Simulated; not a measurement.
System: vinylidene fluoride, C2H2F2 (charge 0, singlet). SMILES: C=C(F)F
Structure (B3LYP-D3(BJ)/def2-TZVP minimum search):
```
C
C 1 1.3156
F 1 1.3225 2 125.22
F 1 1.3225 2 125.22 3 -180.00
H 2 1.0775 1 119.81 3 0.00
H 2 1.0775 5 120.39 1 180.00
```
Charge 0, spin multiplicity 1.

Wanted: enthalpy of formation at 298 K, in kcal/mol. Conventions: UHF or UKS for open shells; non-relativistic; no spin-orbit coupling; six Cartesian d functions in 6-31G* and its kin unless marked 5d; no dispersion term unless named. First-principles rows: single points at B3LYP-D3(BJ) geometries, with unscaled harmonic terms from B3LYP/6-31G* at its own minima, enthalpies of formation by atomisation with measured atoms.

```tsv
species	coefficient	E at B3LYP/6-31G*, Eh	E at wB97X-V/def2-TZVPD, Eh	H(298 K) - E, kcal/mol
C=C(F)F	+1	-277.05858	-277.09818	26.07
C atom	-2	-37.84628	-37.84665	-
F atom	-2	-99.71553	-99.73522	-
H atom	-2	-0.50027	-0.50049	-
```

The atoms take no thermal term, since their enthalpies of formation at 0 K are used: the result is the sum of coefficient times E, plus the molecule's thermal term, plus number times (enthalpy of formation minus H(298) - H(0)) over the atoms. Measured values of the atoms (G2/97 table in ASE), kcal/mol:

| atom | number | enthalpy of formation of the gas at 0 K | H(298) - H(0) of the element's standard state |
|---|---|---|---|
| C | 2 | 169.98 | 0.25 |
| F | 2 | 18.47 | 1.05 |
| H | 2 | 51.63 | 1.01 |

1 Eh = 627.5095 kcal/mol.

Work the quantity out at each level.


- B3LYP/6-31G*: the sum of coefficient times E is -0.93442 Eh, or -586.36 kcal/mol; the thermal terms add 26.07; the atoms' measured terms add 475.54. Result: -84.7 kcal/mol.
- wB97X-V/def2-TZVPD: the sum of coefficient times E is -0.93346 Eh, or -585.75 kcal/mol; the thermal terms add 26.07; the atoms' measured terms add 475.54. Result: -84.1 kcal/mol.
